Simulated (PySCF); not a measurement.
From one molecule to another.

First species: 1-chloro-2-methylpropene, C₄H₇Cl.
Geometry (GFN2-xTB, Å), atoms numbered from 1 in this order:
```xyz
12
C4H7Cl angstrom
C      1.4149   -0.1860    0.1760
C     -0.0691   -0.1605   -0.0349
C     -0.7132    1.1858    0.0632
C     -0.7268   -1.2824   -0.2900
Cl    -2.4328   -1.3675   -0.5473
H      1.8111   -1.1937    0.0892
H      1.6566    0.2031    1.1642
H      1.9055    0.4497   -0.5597
H     -1.7845    1.1231   -0.1019
H     -0.2806    1.8595   -0.6757
H     -0.5325    1.6142    1.0485
H     -0.2473   -2.2460   -0.3576
```

Second species: C4H9N.
Atom-mapped SMILES: `[CH3:1][CH:2]1[CH2:3][NH:4][CH2:5]1` (hydrogens: H6, H7, H8 on C1; H9 on C2; H10, H11 on C3; H12 on N4; H13, H14 on C5)

Structure used (GFN2-xTB), in Å, numbered top down from 1:
```
atom  x, y, z in Å
C1     1.562   -0.112    0.527
C2     0.413   -0.035   -0.460
C3    -0.593    1.096   -0.184
N4    -1.523    0.117    0.383
C5    -0.749   -1.000   -0.165
H6     2.246    0.721    0.377
H7     1.179   -0.073    1.543
H8     2.113   -1.041    0.396
H9     0.789   -0.071   -1.484
H10   -0.942    1.601   -1.093
H11   -0.282    1.849    0.544
H12   -2.488    0.187    0.081
H13   -1.171   -1.462   -1.065
H14   -0.553   -1.777    0.578
```

Levels: CAM-B3LYP/def2-SVPD for dipole moment, HOMO energy, LUMO energy, HOMO–LUMO gap, static isotropic polarisability and electronic spatial extent ⟨r²⟩ about the centre of nuclear charge; TDDFT CAM-B3LYP/def2-SVPD for lowest singlet excitation; TDA CAM-B3LYP/def2-SVPD for lowest triplet excitation (Tamm–Dancoff); GFN2-xTB for rotational constant A and rotational constant C. Geometries: GFN2-xTB. All species are isolated and taken at one optimised geometry, non-relativistic unless stated. Electronic properties by PySCF.

Values for the first species:

```
Dipole moment                                                     : 2.07 D
HOMO energy                                                       : -8.24 eV
LUMO energy                                                       : 1.26 eV
HOMO–LUMO gap                                                     : 9.50 eV
Lowest singlet excitation                                         : 6.58 eV
Lowest triplet excitation (Tamm–Dancoff)                          : 4.23 eV
Static isotropic polarisability                                   : 64.4 au
Electronic spatial extent ⟨r²⟩ about the centre of nuclear charge : 656 bohr²
Rotational constant A                                             : 8.572 GHz
Rotational constant C                                             : 1.840 GHz
```

(1) Estimate the same properties for the second species, and the change in each.

Results:

(1) 
```
                                                         property      first     second  second less first
                                                    dipole moment     2.07 D     1.36 D            -0.71 D
                                                      HOMO energy   -8.24 eV   -7.77 eV           +0.47 eV
                                                      LUMO energy    1.26 eV    1.44 eV           +0.18 eV
                                                    HOMO–LUMO gap    9.50 eV    9.21 eV           -0.29 eV
                                        lowest singlet excitation    6.58 eV    5.98 eV           -0.60 eV
                         lowest triplet excitation (Tamm–Dancoff)    4.23 eV    5.71 eV           +1.48 eV
                                  static isotropic polarisability    64.4 au    54.6 au            -9.8 au
electronic spatial extent ⟨r²⟩ about the centre of nuclear charge  656 bohr²  413 bohr²         -243 bohr²
                                            rotational constant A  8.572 GHz  9.111 GHz         +0.539 GHz
                                            rotational constant C  1.840 GHz  3.792 GHz         +1.952 GHz
```

On the first: The vertical singlet–triplet gap S1 − T1 is 2.35 eV (TDDFT singlet less Tamm–Dancoff triplet; S1: HOMO→LUMO, weight 0.56; T1: HOMO→LUMO+1, weight 0.91). The principal polarisabilities are 47.8, 60.9 and 84.4 au; their mean is the isotropic value.

On the second: The 8 singlets span 5.98 to 8.67 eV, and their oscillator strengths add up to 0.12. The dipole matches unit charges of opposite sign 0.28 Å apart (1 e·Å = 4.8032 D).

Of two timed runs behind this (TDDFT CAM-B3LYP/def2-SVPD; inputs of 12 to 14 atoms), the shorter took 14 s of wall time and the longer 20 s, on one thread of Arm Neoverse V2 (where recorded). Some hosts were shared with other jobs, which can slow a run.
